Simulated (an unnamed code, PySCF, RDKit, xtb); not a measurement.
# Solving CH5Al, step by step, part 2 of 2

Task: start from the formula CH5Al, draw up candidate structures, narrow them down in stages, and characterise the one that lies lowest at 298.15 K.

xtb, the unnamed code and PySCF; isolated molecules. Earlier steps stand in the parts before.

### 12 Frequencies after a tight-binding relaxation (GFN2-xTB)

Contents of start.xyz:

```xyz
7
c773
C     -0.058627    -0.543630    -1.246913
Al     0.259307    -0.186623     0.654101
H     -0.894988     0.075617    -1.620404
H      0.722854     1.262411     1.116452
H     -0.300729    -1.596482    -1.462867
H      0.056078    -1.313350     1.757005
H      0.819494    -0.263213    -1.855865
```

Command:

```bash
xtb start.xyz --gfn 2 --ohess tight
```

What it wrote, shortened:

```text
* xtb version 6.7.1
[...]
          :  # basis functions                  19          :
[...]
          :  # electrons                        12          :
[...]
          :  Hamiltonian                  GFN2-xTB          :
[...]
          :  net charge                          0          :
          :  unpaired electrons                  0          :
[...]
   *** convergence criteria satisfied after 12 iterations ***
[...]
   *** GEOMETRY OPTIMIZATION CONVERGED AFTER 9 ITERATIONS ***
[...]
   *** convergence criteria satisfied after 3 iterations ***
[...]
         ::                     SUMMARY                     ::
         :::::::::::::::::::::::::::::::::::::::::::::::::::::
         :: total energy              -5.736723918227 Eh    ::
         :: gradient norm              0.000070265804 Eh/a0 ::
         :: HOMO-LUMO gap              4.940174488792 eV    ::
         ::.................................................::
         :: SCC energy                -5.807243549749 Eh    ::
         :: -> isotropic ES            0.027080465269 Eh    ::
         :: -> anisotropic ES          0.004950197715 Eh    ::
         :: -> anisotropic XC         -0.006157377922 Eh    ::
         :: -> dispersion             -0.002182837879 Eh    ::
         :: repulsion energy           0.070519631522 Eh    ::
         :: add. restraining           0.000000000000 Eh    ::
         :: total charge              -0.000000000000 e     ::
         :::::::::::::::::::::::::::::::::::::::::::::::::::::
[...]
         6        2.0000           -0.3891723             -10.5899 (HOMO)
         7                         -0.2076242              -5.6497 (LUMO)
[...]
     #   Z          covCN         q      C6AA      α(0)
     1   6          3.608    -0.225    25.625     7.313
     2  13          2.599     0.349    94.635    19.887
     3   1          0.924     0.062     2.176     2.307
     4   1          0.881    -0.159     8.178     4.477
     5   1          0.924     0.070     2.081     2.256
     6   1          0.880    -0.161     8.299     4.510
     7   1          0.924     0.063     2.161     2.299
[...]
          | TOTAL ENERGY               -5.736723918227 Eh   |
          | TOTAL ENTHALPY             -5.685540009709 Eh   |
          | TOTAL FREE ENERGY          -5.717373151544 Eh   |
          | GRADIENT NORM               0.000070269775 Eh/α |
[...]
```

### 13 Electronic excitations (TD-B3LYP/def2-SVPD)

An in-house driver calls PySCF's response routines at TD-B3LYP/def2-SVPD; it has no typed input.

What it wrote:

```text
coarse grid: 5816 points
cycle   1  E = -283.3636471727  dE = -2.163e-01  |g| = 3.903e-01  |ddm| = 2.563e+00
cycle   2  E = -283.3386056123  dE =  2.504e-02  |g| = 4.839e-01  |ddm| = 8.856e-01
cycle   3  E = -283.4060493731  dE = -6.744e-02  |g| = 3.277e-02  |ddm| = 5.275e-01
cycle   4  E = -283.4064632798  dE = -4.139e-04  |g| = 4.496e-03  |ddm| = 6.370e-02
cycle   5  E = -283.4064701304  dE = -6.851e-06  |g| = 1.064e-03  |ddm| = 1.010e-02
final grid: 49960 points
cycle   6  E = -283.4483325880  dE = -7.748e-06  |g| = 2.921e-03  |ddm| = 3.105e-02
cycle   7  E = -283.4483309564  dE =  1.632e-06  |g| = 3.807e-03  |ddm| = 6.998e-03
cycle   8  E = -283.4483349039  dE = -3.947e-06  |g| = 1.800e-04  |ddm| = 3.926e-03
cycle   9  E = -283.4483349151  dE = -1.124e-08  |g| = 2.564e-05  |ddm| = 3.045e-04
cycle  10  E = -283.4483349153  dE = -2.030e-10  |g| = 3.983e-06  |ddm| = 6.012e-05
converged SCF energy = -283.4483349153

Static polarisability (au): isotropic 43.958, principal 37.295 43.786 50.794

Singlet excitations
state   eV       nm        f      main configurations
  1   5.1598    240.3   0.00199   H->L 1.00
  2   5.3318    232.5   0.00001   H-1->L 1.00
  3   7.0788    175.1   0.09813   H->L+1 0.98
  4   7.2860    170.2   0.00776   H-1->L+1 0.97
  5   7.8655    157.6   0.02812   H->L+2 0.54, H->L+3 0.41
  6   7.9717    155.5   0.12566   H-1->L+2 0.89, H-1->L+3 0.09
  7   8.0392    154.2   0.17022   H->L+3 0.56, H->L+2 0.35
  8   8.2383    150.5   0.00091   H-3->L 0.98

Triplet excitations (Tamm-Dancoff, eV): 4.8417 4.8774 6.5917
```

The roots found:

| excited state | energy (eV) | strength |
| --- | --- | --- |
| 1 | 5.160 | 0.0020 |
| 2 | 5.332 | 0.0000 |
| 3 | 7.079 | 0.0981 |
| 4 | 7.286 | 0.0078 |
| 5 | 7.865 | 0.0281 |
| 6 | 7.972 | 0.1257 |
| 7 | 8.039 | 0.1702 |
| 8 | 8.238 | 0.0009 |

### 14 NMR shieldings (GIAO PBE0/pcSseg-1)

An in-house driver calls PySCF's response routines at GIAO PBE0/pcSseg-1; it has no typed input.

What it wrote:

```text
coarse grid: 5816 points
cycle   1  E = -283.2932169797  dE = -2.192e-01  |g| = 3.565e-01  |ddm| = 2.131e+00
cycle   2  E = -283.2815133482  dE =  1.170e-02  |g| = 4.096e-01  |ddm| = 5.877e-01
cycle   3  E = -283.3272559135  dE = -4.574e-02  |g| = 2.343e-02  |ddm| = 3.491e-01
cycle   4  E = -283.3274467534  dE = -1.908e-04  |g| = 5.213e-03  |ddm| = 3.708e-02
cycle   5  E = -283.3274514991  dE = -4.746e-06  |g| = 7.382e-04  |ddm| = 5.195e-03
final grid: 49960 points
cycle   6  E = -283.3384047753  dE = -4.817e-06  |g| = 4.399e-03  |ddm| = 8.280e-03
cycle   7  E = -283.3384021256  dE =  2.650e-06  |g| = 5.388e-03  |ddm| = 7.266e-03
cycle   8  E = -283.3384097407  dE = -7.615e-06  |g| = 1.753e-04  |ddm| = 4.098e-03
cycle   9  E = -283.3384097458  dE = -5.040e-09  |g| = 1.832e-05  |ddm| = 1.814e-04
cycle  10  E = -283.3384097458  dE = -6.230e-11  |g| = 3.535e-06  |ddm| = 2.466e-05
converged SCF energy = -283.3384097458

GIAO shielding tensors (ppm)
atom      isotropic    diamagn.    paramagn.     s11        s22        s33       span
  0 C      189.641     251.733     -62.092    172.622    192.614    203.687     31.065
  1 Al     264.694     794.630    -529.936    166.013    251.426    376.643    210.629
  2 H       31.465      29.833       1.632     27.721     28.344     38.330     10.609
  3 H       25.906      28.498      -2.592     23.895     24.475     29.347      5.452
  4 H       30.948      29.349       1.598     27.180     28.075     37.588     10.409
  5 H       25.831      28.349      -2.517     23.878     24.313     29.303      5.425
  6 H       31.332      29.505       1.827     27.636     28.227     38.135     10.499
```

Isotropic shieldings, averaged over atoms that the bond graph makes equivalent (absolute, not shifts):

| atoms | shielding (ppm) |
| --- | --- |
| C1 | 189.6 |
| Al2 | 264.7 |
| H3, H5, H7 | 31.25 |
| H4, H6 | 25.87 |

### 15 The cation at the same geometry (PBE0/def2-TZVPD)

Contents of input.yaml:

```yaml
basis:
  gaussian:
    orbitals: def2-TZVPD
crystal:
  periodic: [false, false, false]
  atoms:
    - {symbol: C, position_ang: [-0.058627, -0.543630, -1.246913]}
    - {symbol: Al, position_ang: [0.259307, -0.186623, 0.654101]}
    - {symbol: H, position_ang: [-0.894988, 0.075617, -1.620404]}
    - {symbol: H, position_ang: [0.722854, 1.262411, 1.116452]}
    - {symbol: H, position_ang: [-0.300729, -1.596482, -1.462867]}
    - {symbol: H, position_ang: [0.056078, -1.313350, 1.757005]}
    - {symbol: H, position_ang: [0.819494, -0.263213, -1.855865]}
total_charge: 1
magnetization:
  spin_polarized: true
  initial_magnetization: 1
hamiltonian:
  xc: {name: PBE0}
```

Command:

```bash
dft run input.yaml --threads 1 --pin off --max-ram 2610MiB --events-out events.jsonl --progress --plain --runs-dir runs
```

What it wrote:

```text
Warning: RAYON_NUM_THREADS=1 ignored (pool sized by the plan → 1); use --threads N
[... 2 set-up lines as earlier in the session ...]
  parameter a = 0.25
  parameter kappa = 0.804
  parameter beta = 0.06672455060314922
  exchange = (1 - a)*pbe_x(kappa = kappa, mu = beta*pi^2/3) + a*exact_x
  correlation = pbe_c(beta = beta)
723 factors; their error is unknown
mean field evaluation 1: about -7686.5052 eV, gradient 5.4e1 eV
mean field evaluation 2: about -7661.6937 eV, gradient 7.1e1 eV
mean field evaluation 4: about -7698.7595 eV, gradient 1.5e1 eV
mean field evaluation 8: about -7700.6787 eV, gradient 1.2e-1 eV
mean field evaluation 16: about -7700.6801 eV, gradient 3.0e-3 eV
mean field evaluation 32: about -7700.1393 eV, gradient 6.5e0 eV
mean field -7700.68010490 eV, -282.9947741468 hartree, gradient 1.1e-5 eV, S^2 0.758538; 3 other end points of the search recorded, 0 dependent functions left out
reference -7700.68013532 eV, -282.9947752645 hartree; 12, 11 occupied and 113, 114 virtual orbitals, 723 factors
Total energy: -7700.68013532 eV, -282.9947752645 hartree
```

It took 7.2 s on 1 thread of Arm Neoverse V2, shared host.

Difference from the parent: 10.34 eV.

### 16 The anion at the same geometry (PBE0/def2-TZVPD)

input.yaml, as its differences from that of step 15:

```diff
@@ -1,4 +1 @@
-basis:
-  gaussian:
-    orbitals: def2-TZVPD
 crystal:
@@ -13,7 +10,7 @@
     - {symbol: H, position_ang: [0.819494, -0.263213, -1.855865]}
-total_charge: 1
-magnetization:
-  spin_polarized: true
-  initial_magnetization: 1
-hamiltonian:
-  xc: {name: PBE0}
+basis:
+  gaussian: {orbitals: def2-TZVPD}
+total_charge: -1
+magnetization: {spin_polarized: true, initial_magnetization: 1}
+hamiltonian: {xc: {name: PBE0}}
+scf: {lower_state_search: off}
```

Command:

```bash
dft run input.yaml --threads 1 --pin off --max-ram 2610MiB --events-out events.jsonl --progress --plain --runs-dir runs
```

What it wrote, shortened:

```text
Warning: RAYON_NUM_THREADS=1 ignored (pool sized by the plan → 1); use --threads N
[... 2 set-up lines as earlier in the session ...]
[...]
723 factors; their error is unknown
[...]
mean field -7710.81617632 eV, -283.3672679007 hartree, gradient 5.9e-6 eV, S^2 0.755349; 0 other end points of the search recorded, 0 dependent functions left out
reference -7710.81621521 eV, -283.3672693301 hartree; 13, 12 occupied and 112, 113 virtual orbitals, 723 factors
Total energy: -7710.81621521 eV, -283.3672693301 hartree
Checks for a lower state left out: stability, starts, cluster_reference, orbital_swaps, neighbouring_geometries, increment
```

Run time: 2.6 s. Hardware: 1 thread of Arm Neoverse V2, shared host.

Parent less the species with the added electron: -0.20 eV. The extra electron isn't bound at this geometry, so the number measures the basis, not the molecule.

### 17 The triplet at the same geometry (PBE0/def2-TZVPD)

Contents of input.yaml:

```yaml
crystal:
  periodic: [false, false, false]
  atoms:
    - symbol: C
      position_ang: [-0.058627, -0.543630, -1.246913]
    - symbol: Al
      position_ang: [0.259307, -0.186623, 0.654101]
    - symbol: H
      position_ang: [-0.894988, 0.075617, -1.620404]
    - symbol: H
      position_ang: [0.722854, 1.262411, 1.116452]
    - symbol: H
      position_ang: [-0.300729, -1.596482, -1.462867]
    - symbol: H
      position_ang: [0.056078, -1.313350, 1.757005]
    - symbol: H
      position_ang: [0.819494, -0.263213, -1.855865]
basis:
  gaussian:
    orbitals: def2-TZVPD
magnetization:
  spin_polarized: true
  initial_magnetization: 2
hamiltonian:
  xc: {name: PBE0}
```

Command:

```bash
dft run input.yaml --threads 1 --pin off --max-ram 2610MiB --events-out events.jsonl --progress --plain --runs-dir runs
```

What it wrote, shortened:

```text
Warning: RAYON_NUM_THREADS=1 ignored (pool sized by the plan → 1); use --threads N
[... 7 set-up lines as earlier in the session ...]
723 factors; their error is unknown
mean field evaluation 1: about -7699.5216 eV, gradient 3.7e1 eV
mean field evaluation 2: about -7686.9129 eV, gradient 5.2e1 eV
mean field evaluation 4: about -7706.0058 eV, gradient 2.3e0 eV
mean field evaluation 8: about -7706.0421 eV, gradient 1.7e-1 eV
mean field evaluation 16: about -7706.0749 eV, gradient 1.7e0 eV
mean field evaluation 32: about -7706.1040 eV, gradient 9.3e-6 eV
mean field -7706.10397003 eV, -283.1940975136 hartree, gradient 9.3e-6 eV, S^2 2.008799; 3 other end points of the search recorded, 0 dependent functions left out
reference -7706.10400722 eV, -283.1940988803 hartree; 13, 11 occupied and 112, 114 virtual orbitals, 723 factors
Total energy: -7706.10400722 eV, -283.1940988803 hartree
```

Run time: 22 s. Hardware: 1 thread of Arm Neoverse V2, shared host.

It lies 4.91 eV above the singlet.

### 18 Stability of the closed-shell solution (PBE0/def2-SVP)

start.xyz, as its differences from that of step 12:

```diff
@@ -1,3 +1,3 @@
 7
-c773
+
 C     -0.058627    -0.543630    -1.246913
```

Contents of run.py:

```python
from pyscf import gto, dft

mol = gto.M(
    atom='start.xyz',
    max_memory=1860,
    basis='def2-svp',
    verbose=3,
    spin=0,
)

mf = dft.RKS(mol)
mf.xc = 'pbe0'
mf = mf.density_fit(auxbasis='def2-universal-jkfit')
mf.grids.level = 3
mf.max_cycle = 100
mf.kernel()
if not mf.converged:
    mf = mf.newton().run(mf.mo_coeff, mf.mo_occ)

e_tot = mf.e_tot
print('E = %.10f Eh' % e_tot)
mo_i, mo_e, stable_i, stable_e = mf.stability(internal=True, external=True, return_status=True)
print('stable: internal', stable_i, 'external', stable_e)
```

Command:

```bash
OMP_NUM_THREADS=1 python run.py
```

What it wrote:

```text
converged SCF energy = -283.245007097656
E = -283.2450070977 Eh
<class 'pyscf.df.df_jk.DFRKS'> wavefunction is stable in the internal stability analysis
<class 'pyscf.df.df_jk.DFRKS'> wavefunction is stable in the real -> complex stability analysis
<class 'pyscf.df.df_jk.DFRKS'> wavefunction is stable in the RHF/RKS -> UHF/UKS stability analysis
stable: internal True external True
```

### 19 Outcome

What follows sums up all 2 parts.

| quantity | value |
| --- | --- |
| lowest structure found | [CH3][AlH2], singlet, C1 |
| funnel | 8 starts, 3 minima at GFN2-xTB, 3 screening runs, 2 relaxed, 1 ranked |
| harmonic wavenumbers, lowest and highest (B3LYP-D3(BJ)/def2-SVP) | 4 and 3117 cm⁻¹ |
| rotational constants, same geometry | 2.424, 0.3602, 0.333 cm⁻¹ |
| dipole moment (PBE0/def2-TZVPD) | 0.71 D |
| HOMO energy (PBE0/def2-TZVPD) | -8.08 eV |
| LUMO energy (PBE0/def2-TZVPD) | -1.31 eV |
| HOMO–LUMO gap (PBE0/def2-TZVPD) | 6.78 eV |
| lowest excitation (TD-B3LYP/def2-SVPD) | 5.16 eV (f = 0.002) |
| strongest of the states computed, same level | 8.04 eV (f = 0.170) |
| lowest triplet excitation, same level, Tamm-Dancoff | 4.84 eV |
| vertical ionisation energy | 10.34 eV |
| vertical electron affinity | -0.20 eV (unbound: the value depends on the basis) |
| vertical triplet less singlet | +4.91 eV |

The lowest structure found is `[CH3][AlH2]`. Only this structure reached the final ranking, so no rival was compared at the last level. The search is not exhaustive (a finite list of starts, one conformer a finalist), so a lower isomer can't be ruled out. Patterns outside the rules of the enumeration were met only by chance.
